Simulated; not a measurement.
# One shape, several levels: C2 (SMILES [C]#[C])

We compute a comparison of 6 runs (UHF/6-31G, B2PLYP/6-31G, PBE0/3-21G, MP2/3-21G, UMP2/3-21G, UCCSD(T)/3-21G) of C2. 

Program for the calculation: unnamed code.

67 further runs of the same task are left out: 28 that didn't finish, 39 set aside as unsound or not needed.

### Step 1. The molecule

C2 has 2 atoms, charge 0, and is taken as a singlet. As SMILES, `[C]#[C]`. The C2–C1 distance was set to 1.741 Å, away from the relaxed value.

Bond lengths: C1–C2 1.741 Å.

### Step 2. A single-point energy at UHF/6-31G (run 1)

job.yaml reads:

```yaml
crystal:
  periodic: [false, false, false]
  atoms:
    - {symbol: C, position_ang: [0.000000, 0.000000, -0.580340]}
    - {symbol: C, position_ang: [0.000000, 0.000000, 1.160760]}
basis:
  gaussian:
    orbitals: 6-31G
magnetization:
  spin_polarized: true
  initial_magnetization: 0
hamiltonian:
  xc: hf
accuracy: high
```

On the command line:

```
$ dft run job.yaml --threads 1 --pin off --max-ram 2610MiB --events-out events.jsonl --progress --plain --runs-dir runs
```

Standard output:

```text
Warning: RAYON_NUM_THREADS=1 ignored (pool sized by the plan → 1); use --threads N
Functional definition: HF
  name "HF"
  exchange = exact_x
  correlation = 0
423 factors; integrals over basis functions are off by at most 2.5e-9 eV
mean field evaluation 1: about -2049.3182 eV, gradient 4.6e0 eV
mean field evaluation 2: about -2049.3197 eV, gradient 4.6e0 eV
mean field evaluation 4: about -2049.5053 eV, gradient 2.7e-1 eV
mean field evaluation 8: about -2049.5060 eV, gradient 3.4e-5 eV
mean field evaluation 16: about -2049.6719 eV, gradient 1.1e0 eV
mean field evaluation 32: about -2051.4531 eV, gradient 5.1e-8 eV
mean field evaluation 64: about -2049.5047 eV, gradient 1.4e-1 eV
mean field evaluation 96: about -2051.2707 eV, gradient 5.3e-1 eV
mean field evaluation 128: about -2050.0809 eV, gradient 4.2e0 eV
mean field evaluation 160: about -2050.5330 eV, gradient 1.9e0 eV
mean field evaluation 192: about -2049.5853 eV, gradient 9.9e-1 eV
mean field evaluation 224: about -2051.4531 eV, gradient 5.1e-8 eV
mean field -2051.45308337 eV, -75.3895102892 hartree, gradient 5.1e-8 eV, S^2 1.879387; 8 other end points of the search recorded, 0 dependent functions left out
reference -2051.45308337 eV, -75.3895102892 hartree; 6, 6 occupied and 12, 12 virtual orbitals, 423 factors
Total energy: -2051.45308337 eV, -75.3895102892 hartree
```

It took 0.32 s on 1 thread of Arm Neoverse V1, shared host.

### Step 3. The energy at B2PLYP/6-31G (run 2)

run.yaml reads:

```yaml
crystal:
  periodic: [false, false, false]
  atoms:
    - {symbol: C, position_ang: [0.000000, 0.000000, -0.580340]}
    - {symbol: C, position_ang: [0.000000, 0.000000, 1.160760]}
basis:
  gaussian: {orbitals: 6-31G}
hamiltonian: {xc: {name: B2PLYP}}
correlation: {frozen_orbitals: {C: 1}}
accuracy: high
```

On the command line:

```
$ dft run run.yaml --threads 1 --pin off --max-ram 2610MiB --events-out events.jsonl --progress --plain --runs-dir runs
```

Standard output, cut to the lines that bear on the results:

```text
Warning: RAYON_NUM_THREADS=1 ignored (pool sized by the plan → 1); use --threads N
Functional definition: B2PLYP
  name "B2PLYP"
[...]
423 factors; integrals over basis functions are off by at most 2.5e-9 eV
[...]
mean field -2057.85899472 eV, -75.6249231890 hartree, gradient 5.7e-8 eV, S^2 0.000000; 2 other end points of the search recorded, 0 dependent functions left out; unrestricted orbitals would lower it
2 core orbitals not correlated: weight in the atoms' cores, before any rotation towards them, 1.000 or more for the frozen orbitals, at most 0.000 for the correlated occupied ones
reference -2057.85900875 eV, -75.6249237047 hartree; 4, 4 occupied and 12, 12 virtual orbitals, 423 factors
second order -6.42117629 eV of doubles, -0.00000000 eV of singles
Total energy: -2059.59272635 eV, -75.6886366513 hartree
```

Wall time 0.62 s (1 thread of Arm Neoverse V1, shared host).

Runs 3 to 5 aren't shown in full; the table further down has their settings and results.

### Step 4. A single-point energy at UCCSD(T)/3-21G (run 6)

input.yaml reads:

```yaml
crystal:
  periodic: [false, false, false]
  atoms:
    - symbol: C
      position_ang: [0.000000, 0.000000, -0.580340]
    - symbol: C
      position_ang: [0.000000, 0.000000, 1.160760]
basis:
  gaussian: {orbitals: 3-21G.json}
correlation: {method: ccsd_t, frozen_orbitals: {C: 1}}
magnetization: {spin_polarized: true, initial_magnetization: 0}
scf: {omitted_lower_state_checks: [cluster_reference, increment]}
accuracy: high
```

The basis set 3-21G is read from a file made from the Basis Set Exchange's data (not shown).

On the command line:

```
$ dft run input.yaml --threads 1 --pin off --max-ram 2610MiB --events-out events.jsonl --progress --plain --runs-dir runs
```

Standard output:

```text
Warning: RAYON_NUM_THREADS=1 ignored (pool sized by the plan → 1); use --threads N
[... 20 lines left out ...]
2 core orbitals not correlated: weight in the atoms' cores, before any rotation towards them, 1.000 or more for the frozen orbitals, at most 0.000 for the correlated occupied ones
[... 64 lines left out ...]
Total energy: -2044.76230845 eV, -75.1436288458 hartree
Checks for a lower state left out: cluster_reference, increment
```

Run time: 0.82 s. Hardware: 1 thread of Arm Neoverse V1, shared host.

### Step 5. All runs side by side

| run | level | frozen core orbitals | energy (Eh) | wall time |
| --- | --- | --- | --- | --- |
| 1 | UHF/6-31G | – | -75.389510 | 0.32 s |
| 2 | B2PLYP/6-31G | 2 | -75.688637 | 0.62 s |
| 3 | PBE0/3-21G | – | -75.272750 | 0.46 s |
| 4 | MP2/3-21G | 2 | -75.086873 | 0.12 s |
| 5 | UMP2/3-21G | 2 | -75.075448 | 0.46 s |
| 6 | UCCSD(T)/3-21G | 2 | -75.143629 | 0.82 s |

### Step 6. Results

| quantity | value |
| --- | --- |
| run 6: total energy | -75.14363 Eh |
| run 6: correlation energy (2 core orbitals frozen) | -148.2 mEh |
| run 6: (T) correction | -11.94 mEh |
| run 6: ⟨S²⟩ of the reference determinant | 1.877 |
| run 6: T1 diagnostic | 0.140 |

In words: Totals of different functionals can't be ranked against each other. In runs 2, 4 the log says that unrestricted orbitals would lower the reference, so the values rest on an unstable closed-shell determinant (other closed-shell runs at this shape may share the fault). Spin contamination of the reference: run 1 ⟨S²⟩ = 1.88, run 5 ⟨S²⟩ = 1.88, run 6 ⟨S²⟩ = 1.88. Where it is this large, the reference is a mixture of spin states, and values that rest on it are in doubt. All runs together took 2.8 s, the longest 0.82 s.
